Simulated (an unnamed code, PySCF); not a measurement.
Diamond-structure Si: smallest direct gap on the k points sampled by level of theory

No measured value is used here.

```tsv
level (code)	value (eV)
LDA (unnamed code)	(withheld)
PBE (unnamed code)	2.56
r²SCAN (unnamed code)	2.74
PBE0 (unnamed code)	(withheld)
Hartree–Fock (unnamed code)	9.04
G0W0@HSE06 (unnamed code)	3.58
QSGW@PBE (PySCF)	3.59 ± 0.04
```

Some entries are withheld; supply them.


- LDA (unnamed code), value (eV): 2.53
- PBE0 (unnamed code), value (eV): 3.96

At these levels the smallest gap is indirect and lower: LDA 0.47, PBE 0.57, r²SCAN 0.76, PBE0 1.76, Hartree–Fock 6.34, G0W0@HSE06 1.41, QSGW@PBE 1.46 eV. Computed values are for a static lattice.  A ± on a computed value is a rough bar: the spread of its extrapolation, a floor set from checks against published values, or a statistical error. G0W0@HSE06: GW on a hybrid start was not checked against another program. Values are at the measured cell. Cutoffs and k meshes differ between the levels. The unnamed code's density-functional and Hartree–Fock values are scalar-relativistic unless marked +SOC, with PAW data made under PBE.
